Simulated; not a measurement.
Antifluorite Na₂Se, treated with HSE06-D3(BJ) (plane waves, PAW).

Settings: plane-wave cutoff 460 eV, 6×6×6 k mesh, Fermi–Dirac smearing 0.01 eV, scalar-relativistic PAW data made under PBE.

The direct gap at Γ against volume; x = 100 ln(V/24.158 Å³). One gap is withheld.

| V (Å³/atom) | x | gap (eV) |
|---|---|---|
| 22.950 | -5.13 | ? |
| 23.669 | -2.04 | 3.311 |
| 24.158 | 0.00 | 3.241 |
| 24.761 | 2.47 | 3.158 |
| 25.365 | 4.88 | 3.079 |

### Question
Fit a straight line to the rows shown, give the volume deformation potential and predict the withheld gap.

### Answer
Means of the 4 rows: x̄ = 1.328, ȳ = 3.1972 eV. Σ(x − x̄)(y − ȳ) = -0.9061 and Σ(x − x̄)² = 27.028, so the slope is -0.0335 eV per unit of x, and dE_g/d ln V = -3.4 eV. At x = -5.13: 3.1972 + (-0.0335) × (-5.13 − (1.328)) = 3.414 eV. The run gives 3.419 eV, 0.005 eV above the line.

Spin–orbit coupling is not included.

Note: the volume lies 8 % below that of the published cell.
